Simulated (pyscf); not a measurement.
PySCF, gas phase, ωB97X-D3(BJ)/def2-SVP geometries.

Task: For `[OH][In]([OH])[OH]` + `[SH2]` → `[OH][In]([OH])[SH]` + `[OH2]`, a four-centre exchange (singlet surface; In–O, H–S broken, In–S, H–O formed), PBE/def2-TZVP gives ΔE‡ = -10.6 kcal/mol and ΔE = -16.2 kcal/mol (zero: the separated reactants). In which direction and how far do r²SCAN/def2-TZVP, M06-2X/def2-TZVP, ωB97M-D3(BJ)/def2-TZVP move these?

Result: r²SCAN: ΔE‡ = -12.1 kcal/mol, ΔE = -16.6 kcal/mol; M06-2X: ΔE‡ = -10.9 kcal/mol, ΔE = -16.9 kcal/mol; ωB97M-D3(BJ): ΔE‡ = -8.0 kcal/mol, ΔE = -16.3 kcal/mol. PBE's barrier lies among them. Its reaction energy matches one of them and lies within 0.7 kcal/mol of the others. On the reactant side the descent ends in an adduct with a In–S contact, 16.8 kcal/mol under the separated species and 3.9 kcal/mol under the saddle at ωB97X-D3(BJ)/def2-TZVP. On the product side the descent ends in an adduct with a In–O contact (not fully relaxed), 17.8 kcal/mol under the separated species and 24.5 kcal/mol under the saddle at ωB97X-D3(BJ)/def2-TZVP. At PBE, r²SCAN, M06-2X, ωB97M-D3(BJ) the saddle lies under the separated reactants, which points to a path from their complex (located at ωB97X-D3(BJ) alone). What is counted as formed (In–S) is already present as a longer contact in the reactant adduct; forming that adduct is a step of its own. What is counted as broken (In–O) persists as a longer contact in the product adduct; parting that adduct is a step of its own. At ωB97X-D3(BJ)/def2-TZVP the barrier from the zero used here is -12.8 kcal/mol. One saddle was located; it need not be the lowest between these sides. Elements past Kr carry the def2 core potentials, without spin-orbit coupling.
